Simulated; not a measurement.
HO, SMILES `[OH+]` (excited singlet) (charge 1, multiplicity 1). This singlet is an excited state, 2.24 eV above the relaxed triplet at the level frozen-core fic-MRCISD+Q@CASSCF(2e,2o)/cc-pVTZ.

Cartesian coordinates (Å):
SMILES: [OH+]
```xyz
2

O      0.5207     0.0000     0.0000
H     -0.5207     0.0000     0.0000
```
Charge +1, spin multiplicity 1.

Frozen-core energies in cc-pVDZ from the program at a geometry from B3LYP-D3(BJ)/def2-TZVP; the HF reference has <S^2> = 0.00 (restricted, and unstable towards unrestricted orbitals) and the T1 diagnostic is 0.007.

```json
[
 {"level": "HF", "energy (Ha)": "-74.84544"},
 {"level": "MP2", "energy (Ha)": "-74.97091"},
 {"level": "CCSD", "energy (Ha)": "-75.00641"}
]
```

**Question.** Estimate the energies of CCSD(T) and full CI, and give each level's error against full CI.

**Answer.** 
| level | energy (Ha) | error against full CI (mHa) |
|---|---|---|
| MP2 | -74.97091 | 52.64 |
| CCSD | -75.00641 | 17.15 |
| CCSD(T) | -75.01539 | 8.17 |
| full CI | -75.02355 | 0.00 |
